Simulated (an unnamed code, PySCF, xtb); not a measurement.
Breaking the C1–C2 bond in C3H8 (SMILES CCC) (multiplicity 1 held, fragments rigid). Energies count from the point at 1.526 Å.
Geometry at that point (charge 0, multiplicity 1):
```xyz
11

C      1.192     0.504    -0.089
C      0.113    -0.574    -0.033
C     -1.292     0.005     0.119
H      2.188     0.069    -0.198
H      1.029     1.178    -0.933
H      1.189     1.109     0.821
H      0.319    -1.253     0.800
H      0.159    -1.184    -0.941
H     -2.048    -0.781     0.157
H     -1.376     0.593     1.036
H     -1.537     0.663    -0.718
```

Restricted levels (R-, RO-) in cc, def2 and unpolarised 6-31G sets keep to the state of the molecule at rest. Curves can end on different states.

Correlated levels freeze the cores. Rows in 3-21G, 6-31G* carry no dispersion term and start afresh at each structure (6-31G* with six Cartesian d functions).

Run with the unnamed code (Gaussian basis) for Hartree–Fock, density functionals and correlated methods; PySCF for 3-21G rows, 6-31G* rows; xtb for the GFN methods. Each number belongs to the level named beside it. The GFN methods have no spin term and hold the electronic entropy of 300 K.

Energies in kJ/mol.

| R (Å) | GFN2-xTB | R-HF/3-21G | R-HF/6-31G* | R-SCS-MP2/cc-pVTZ |
|---|---|---|---|---|
| 1.221 | 228 | 249 | 245 | 227 |
| 1.374 | 41 | 49 | 46 | 42 |
| 1.526 | 0 | 0 | 0 | 0 |
| 1.679 | 30 | 22 | 27 | 25 |
| 1.832 | 93 | 77 | 87 | 79 |
| 2.061 | 207 | 185 | 198 | 177 |
| 2.290 | 315 | 298 | 308 | 271 |
| 2.671 | 452 | 467 | 469 | 397 |
| 3.053 | 532 | 602 | 597 | 481 |
| 3.511 | 575 | 727 | 714 | 532 |
| 4.121 | 590 | 846 | 827 | 535 |
| 4.885 | 591 | 922 | 908 | 461 |

Doubts at one or more of the structures used: a restricted determinant that unrestricted orbitals would lower (R-HF/3-21G, R-HF/6-31G*, R-SCS-MP2/cc-pVTZ).

The unnamed code is a first-principles code.
